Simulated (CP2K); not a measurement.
**PBE/TZV2P-MOLOPT-PBE-GTH (core potential) run of CH3BO (Borane carbonyl)**

What is the vertical ionisation energy of CH3BO (Borane carbonyl) at PBE/TZV2P-MOLOPT-PBE-GTH (core potential)? 

The results are computed with CP2K 2026.2.

1 further run of the same task is left out (set aside as unsound or not needed).

**1. The system as given**

CH3BO has 6 atoms, charge 0, and is taken as a singlet. SMILES: `[BH3-]C#[O+]`. The coordinates come from a PBE0-D4/def2-TZVP relaxation.

Bond lengths: B1–C2 1.512 Å, C2–O3 1.127 Å, B1–H4 1.209 Å, B1–H5 1.209 Å, B1–H6 1.209 Å. Angles: B1–C2–O3 179.9°, C2–B1–H4 104.6°, C2–B1–H5 104.5°, C2–B1–H6 104.5°, H4–B1–H5 113.9°, H4–B1–H6 113.9°, H5–B1–H6 113.9°.

**2. A single-point energy at PBE/TZV2P-MOLOPT-PBE-GTH (core potential)**

The input, molecule.inp:

```
&GLOBAL
   PROJECT_NAME molecule
   RUN_TYPE ENERGY
   PRINT_LEVEL MEDIUM
&END

&FORCE_EVAL
   METHOD Quickstep
   &DFT
      BASIS_SET_FILE_NAME BASIS_MOLOPT_UZH
      POTENTIAL_FILE_NAME POTENTIAL_UZH
      CHARGE 0
      MULTIPLICITY 1
      &QS
         METHOD GPW
         EPS_DEFAULT 1.0E-10
      &END
      &MGRID
         CUTOFF 400
         REL_CUTOFF 50
         NGRIDS 4
      &END
      &POISSON
         PERIODIC NONE
         POISSON_SOLVER MULTIPOLE
      &END
      &SCF
         SCF_GUESS ATOMIC
         EPS_SCF 1.0E-06
         MAX_SCF 100
         ADDED_MOS 10
         &DIAGONALIZATION
            ALGORITHM STANDARD
         &END
         &MIXING
            METHOD DIRECT_P_MIXING
            ALPHA 0.4
         &END
      &END
      &XC
         &XC_FUNCTIONAL PBE
         &END
      &END
      &PRINT
         &MOMENTS
            PERIODIC F
            REFERENCE COM
            MAX_MOMENT 1
         &END
         &MO ON
            ENERGIES T
            OCCUPATION_NUMBERS T
            NDIGITS 6
            &EACH
               QS_SCF 0
            &END
            ADD_LAST NUMERIC
         &END
         &HIRSHFELD OFF
         &END
      &END
   &END
   &SUBSYS
      &CELL
         ABC [angstrom] 9.5 10 9.1
         PERIODIC NONE
      &END
      &COORD
         B      4.659250     5.555180     4.640330
         C      5.428590     4.379770     5.199490
         O      6.002730     3.504310     5.616560
         H      3.497270     5.257160     4.789920
         H      5.003950     5.620570     3.483440
         H      5.014670     6.495690     5.311700
      &END
      &KIND B
         BASIS_SET TZV2P-MOLOPT-PBE-GTH-q3
         POTENTIAL GTH-PBE-q3
      &END
      &KIND C
         BASIS_SET TZV2P-MOLOPT-PBE-GTH-q4
         POTENTIAL GTH-PBE-q4
      &END
      &KIND O
         BASIS_SET TZV2P-MOLOPT-PBE-GTH-q6
         POTENTIAL GTH-PBE-q6
      &END
      &KIND H
         BASIS_SET TZV2P-MOLOPT-PBE-GTH-q1
         POTENTIAL GTH-PBE-q1
      &END
   &END
&END
```

On the command line:

```bash
$ OMP_NUM_THREADS=1 cp2k.psmp -i molecule.inp > molecule.out 2>&1
```

What it wrote:

```text
CP2K| version string:                                       CP2K version 2026.2
[...]
 GLOBAL| Method name                                                        CP2K
[...]
 GLOBAL| Run type                                                         ENERGY
[...]
 DFT| Spin restricted Kohn-Sham (RKS) calculation                            RKS
 DFT| Multiplicity                                                             1
[...]
 DFT| Charge                                                                   0
[...]
 FUNCTIONAL| PBE:
 QS| Method:                                                                 GPW
[...]
 QS| Density cutoff [a.u.]:                                                200.0
[...]
 QS| Relative density cutoff [a.u.]:                                        25.0
[...]
                             - Atoms:                                          6
[...]
                             - Spherical basis functions:                    129
[...]
 Number of electrons:                                                         16
[...]
     1 P_Mix/Diag. 0.40E+00    1.3     1.07943328       -25.8640635634 -2.59E+01
[...]
    15 DIIS/Diag.  0.72E-06    1.3     0.00000031       -26.2925204441 -1.29E-11
  *** SCF run converged in    15 steps ***
[...]
  Overlap energy of the core charge distribution:               0.00000781907799
  Self energy of the core charge distribution:                -65.14669631762727
  Core Hamiltonian energy:                                     19.36440851740605
  Hartree energy:                                              26.75360897610160
  Exchange-correlation energy:                                 -7.26384943903348
  Total energy:                                               -26.29252044407511
[...]
                     Mulliken Population Analysis
 #  Atom  Element  Kind  Atomic population                           Net charge
       1     B        1          3.018244                             -0.018244
       2     C        2          3.404472                              0.595528
       3     O        3          6.463750                             -0.463750
       4     H        4          1.037578                             -0.037578
       5     H        4          1.037719                             -0.037719
       6     H        4          1.038238                             -0.038238
 # Total charge                             16.000000                 -0.000000
[...]
  Dipole moment [Debye]
    X=  0.6215937E+00 Y= -0.9518197E+00 Z=  0.4517645E+00  Total=      1.2232868
 ENERGY| Total FORCE_EVAL ( QS ) energy [hartree]            -26.292520444075105
[...]
```

Wall time 21 s (1 thread of Arm Neoverse V1, shared host); peak memory 0.75 GiB.

**3. The doublet cation**

The input, job.inp:

```
&FORCE_EVAL
    METHOD QS
    &DFT
        BASIS_SET_FILE_NAME BASIS_MOLOPT_UZH
        POTENTIAL_FILE_NAME POTENTIAL_UZH
        CHARGE 1
        MULTIPLICITY 2
        UKS T
        &QS
            METHOD GPW
            EPS_DEFAULT 1.0E-10
        &END QS
        &MGRID
            CUTOFF 400
            REL_CUTOFF 50
            NGRIDS 4
        &END MGRID
        &POISSON
            PERIODIC NONE
            POISSON_SOLVER MULTIPOLE
        &END POISSON
        &SCF
            SCF_GUESS ATOMIC
            EPS_SCF 1.0E-06
            MAX_SCF 30
            &OT ON
                MINIMIZER CG
                PRECONDITIONER FULL_SINGLE_INVERSE
            &END OT
            &OUTER_SCF
                EPS_SCF 1.0E-06
                MAX_SCF 10
            &END OUTER_SCF
        &END SCF
        &XC
            &XC_FUNCTIONAL PBE
            &END XC_FUNCTIONAL
        &END XC
        &PRINT
            &MOMENTS
                PERIODIC F
                REFERENCE COM
                MAX_MOMENT 1
            &END MOMENTS
            &MO_CUBES
                NLUMO 3
                NHOMO -1
                WRITE_CUBE F
            &END MO_CUBES
            &HIRSHFELD OFF
            &END HIRSHFELD
        &END PRINT
    &END DFT
    &SUBSYS
        &CELL
            ABC [angstrom] 9.5 10 9.1
            PERIODIC NONE
        &END CELL
        &COORD
            B      4.659250     5.555180     4.640330
            C      5.428590     4.379770     5.199490
            O      6.002730     3.504310     5.616560
            H      3.497270     5.257160     4.789920
            H      5.003950     5.620570     3.483440
            H      5.014670     6.495690     5.311700
        &END COORD
        &KIND B
            BASIS_SET TZV2P-MOLOPT-PBE-GTH-q3
            POTENTIAL GTH-PBE-q3
        &END KIND
        &KIND C
            BASIS_SET TZV2P-MOLOPT-PBE-GTH-q4
            POTENTIAL GTH-PBE-q4
        &END KIND
        &KIND O
            BASIS_SET TZV2P-MOLOPT-PBE-GTH-q6
            POTENTIAL GTH-PBE-q6
        &END KIND
        &KIND H
            BASIS_SET TZV2P-MOLOPT-PBE-GTH-q1
            POTENTIAL GTH-PBE-q1
        &END KIND
    &END SUBSYS
&END FORCE_EVAL
&GLOBAL
    PROJECT job
    RUN_TYPE ENERGY
    PRINT_LEVEL MEDIUM
&END GLOBAL
```

On the command line:

```bash
$ OMP_NUM_THREADS=1 cp2k.psmp job.inp > job.out
```

What it wrote:

```text
CP2K| version string:                                       CP2K version 2026.2
[...]
 GLOBAL| Method name                                                        CP2K
[...]
 GLOBAL| Run type                                                         ENERGY
[...]
 DFT| Spin unrestricted (spin-polarized) Kohn-Sham calculation               UKS
 DFT| Multiplicity                                                             2
[...]
 DFT| Charge                                                                   1
[...]
 FUNCTIONAL| PBE:
 QS| Method:                                                                 GPW
[...]
 QS| Density cutoff [a.u.]:                                                200.0
[...]
 QS| Relative density cutoff [a.u.]:                                        25.0
[...]
                             - Atoms:                                          6
[...]
                             - Spherical basis functions:                    129
[...]
 Number of electrons:                                                          8
[...]
     1 OT CG       0.80E-01    2.0     0.10111314       -23.1032156986 -2.31E+01
[...]
    28 OT CG       0.23E+00    2.0     0.00000089       -25.8529371627 -3.13E-10
  *** SCF run converged in    28 steps ***
[...]
  Overlap energy of the core charge distribution:               0.00000781907799
  Self energy of the core charge distribution:                -65.14669631762727
  Core Hamiltonian energy:                                     19.04072359778780
  Hartree energy:                                              27.18786761881674
  Exchange-correlation energy:                                 -6.93483988077269
  Total energy:                                               -25.85293716271743
[...]
                     Mulliken Population Analysis
 #  Atom  Element  Kind  Atomic population (alpha,beta) Net charge  Spin moment
       1     B        1         1.527337     1.116169     0.356494     0.411169
       2     C        2         1.660108     1.713412     0.626480    -0.053305
       3     O        3         3.205822     3.093203    -0.299025     0.112620
       4     H        4         0.581036     0.265022     0.153942     0.316014
       5     H        4         0.512518     0.406391     0.081090     0.106127
       6     H        4         0.513179     0.405803     0.081018     0.107376
 # Total charge and spin        8.000000     7.000000     1.000000     1.000000
[...]
  Dipole moment [Debye]
    X= -0.2153233E+01 Y=  0.2543697E+01 Z= -0.1212141E+01  Total=      3.5462785
[...]
 HOMO - LUMO gap [eV] :    0.221460
 ENERGY| Total FORCE_EVAL ( QS ) energy [hartree]            -25.852937162717431
[...]
```

Run time: 3.1 min. Hardware: 1 thread of Arm Neoverse V1, shared host; peak memory 0.95 GiB.

**4. What came out**

At PBE/TZV2P-MOLOPT-PBE-GTH (core potential):

```
                                          quantity         value
                       singlet CH3BO: total energy  -26.29252 Eh
                      singlet CH3BO: dipole moment        1.22 D
                        singlet CH3BO: HOMO energy      -8.26 eV
                        singlet CH3BO: LUMO energy      -2.40 eV
                      singlet CH3BO: HOMO–LUMO gap       5.86 eV
                      doublet cation: total energy  -25.85294 Eh
doublet cation: HOMO energy (highest over α and β)     -15.83 eV
 doublet cation: LUMO energy (lowest over α and β)     -15.61 eV
                              doublet cation: ⟨S²⟩         0.756
vertical ionisation energy (to the doublet cation)     11.962 eV
```

**Reading.** Removing an electron at fixed nuclei costs 11.96 eV (276 kcal/mol). −ε(HOMO) before ionisation, 8.26 eV, is 3.70 eV below this ionisation energy.
